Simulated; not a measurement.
Input (r2SCANh/def2-TZVPD):

Input:
```yaml
crystal:
  periodic: [false, false, false]
  atoms:
    - {symbol: O, position_ang: [0.04506196, -0.76326742, -0.00033480]}
    - {symbol: C, position_ang: [0.02554004, 0.62401008, 0.00008452]}
    - {symbol: C, position_ang: [1.39881450, -1.38514142, -0.00460205]}
    - {symbol: C, position_ang: [-1.41891819, 1.12299125, 0.00459498]}
    - {symbol: H, position_ang: [0.56425370, 1.02806812, 0.88086636]}
    - {symbol: H, position_ang: [0.55890179, 1.02852619, -0.88373893]}
    - {symbol: H, position_ang: [1.91752030, -0.92164996, -0.88283989]}
    - {symbol: H, position_ang: [1.92283869, -0.92210516, 0.87071378]}
    - {symbol: H, position_ang: [-1.94842248, 0.75240963, -0.87706723]}
    - {symbol: H, position_ang: [-1.94306535, 0.75195111, 0.88926030]}
    - {symbol: H, position_ang: [-1.46514037, 2.21777999, 0.00501936]}
basis:
  gaussian:
    orbitals: def2-TZVPD
hamiltonian:
  xc: {name: r2SCANh}
total_charge: -1
output: {forces: true}
```

Output:

```
WARN dft: RAYON_NUM_THREADS=4 ignored (pool sized by the plan → 4); use --threads N
Functional definition: r2SCANh
integrals: 0.10 GiB planned
1063 factors; their error is unknown
mean field: 1.14 GiB planned
mean field evaluation 1: about -5263.5418 eV, gradient 4.5e1 eV
mean field evaluation 2: about -5234.9936 eV, gradient 7.7e1 eV
mean field evaluation 4: about -5268.1482 eV, gradient 1.2e1 eV
mean field evaluation 8: about -5268.6680 eV, gradient 2.3e-1 eV
mean field evaluation 16: about -5268.6423 eV, gradient 7.8e-3 eV
mean field -5268.64225078 eV, -193.6190315021 hartree, gradient 2.3e-5 eV, S^2 0.000000; 0 other end points of the search recorded, 0 dependent functions left out
the calculation of the forces begins
reference -5268.64226822 eV, -193.6190321433 hartree; 17, 17 occupied and 197, 197 virtual orbitals, 1063 factors
Total energy: -5268.64226822 eV, -193.6190321433 hartree
Atom 0 at     0.045062    -0.763267    -0.000335 Å, force     0.115155    -0.054385    -0.000363 eV/Å
Atom 1 at     0.025540     0.624010     0.000085 Å, force    -0.043217    -0.023784     0.000125 eV/Å
Atom 2 at     1.398815    -1.385141    -0.004602 Å, force    -0.192287     0.323044     0.000667 eV/Å
Atom 3 at    -1.418918     1.122991     0.004595 Å, force     0.091968    -0.041320    -0.000290 eV/Å
Atom 4 at     0.564254     1.028068     0.880866 Å, force    -0.005106    -0.033839     0.003683 eV/Å
Atom 5 at     0.558902     1.028526    -0.883739 Å, force    -0.005128    -0.033837    -0.003670 eV/Å
Atom 6 at     1.917520    -0.921650    -0.882840 Å, force    -0.010373    -0.048653     0.021053 eV/Å
Atom 7 at     1.922839    -0.922105     0.870714 Å, force    -0.010500    -0.048642    -0.021014 eV/Å
Atom 8 at    -1.948422     0.752410    -0.877067 Å, force     0.020971     0.005193     0.024181 eV/Å
Atom 9 at    -1.943065     0.751951     0.889260 Å, force     0.020824     0.005206    -0.024305 eV/Å
Atom 10 at    -1.465140     2.217780     0.005019 Å, force     0.017693    -0.048982    -0.000066 eV/Å
Dipole moment:    -0.924684     1.394924     0.003167 e Å
```
